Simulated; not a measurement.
Input (RI-MP2/aug-cc-pVTZ): A basis named .json is the Basis Set Exchange file of that set.

Input:
```yaml
crystal:
  periodic: [false, false, false]
  atoms:
    - {symbol: C, position_ang: [0.05579033, 1.15754012, 0.28323632]}
    - {symbol: C, position_ang: [0.06380645, -1.16293543, 0.25834942]}
    - {symbol: C, position_ang: [0.76494387, 0.00613078, -0.32524909]}
    - {symbol: C, position_ang: [-0.67692040, 0.00170417, -0.37693512]}
    - {symbol: H, position_ang: [0.02306974, 1.28115780, 1.36609250]}
    - {symbol: H, position_ang: [0.06246247, 2.08444980, -0.27861575]}
    - {symbol: H, position_ang: [0.03202083, -1.30997191, 1.33830284]}
    - {symbol: H, position_ang: [0.07684004, -2.07751359, -0.32325246]}
    - {symbol: H, position_ang: [-1.44011468, 0.00724010, -1.13893632]}
basis:
  gaussian:
    orbitals: aug-cc-pVTZ
    fitting: {mean_field: def2-universal-jkfit, correlation: aug-cc-pVTZ-RIFIT.json}
magnetization: {spin_polarized: true, initial_magnetization: 1}
correlation: {method: mp2, electrons: outside_noble_gas}
```

Output:

```
WARN dft: RAYON_NUM_THREADS=4 ignored (pool sized by the plan → 4); use --threads N
Functional definition: HF
integrals: 0.37 GiB planned
390 factors; integrals over basis functions are off by at most 9.3e-1 eV
mean field: 0.88 GiB planned
mean field evaluation 1: about -4194.0935 eV, gradient 2.5e1 eV
mean field evaluation 2: about -4197.1103 eV, gradient 1.1e1 eV
mean field evaluation 4: about -4197.9078 eV, gradient 1.0e0 eV
mean field evaluation 8: about -4197.9450 eV, gradient 4.3e-3 eV
mean field -4197.94504889 eV, -154.2716350774 hartree, gradient 2.1e-6 eV, S^2 0.762297; 0 other end points of the search recorded, 0 dependent functions left out
4 core orbitals not correlated
654 factors; their error is unknown
reference -4197.94504889 eV, -154.2716350774 hartree; 11, 10 occupied and 284, 285 virtual orbitals, 654 factors
second order -17.44537088 eV of doubles, -0.00000000 eV of singles
Total energy: -4215.39041978 eV, -154.9127406325 hartree
```
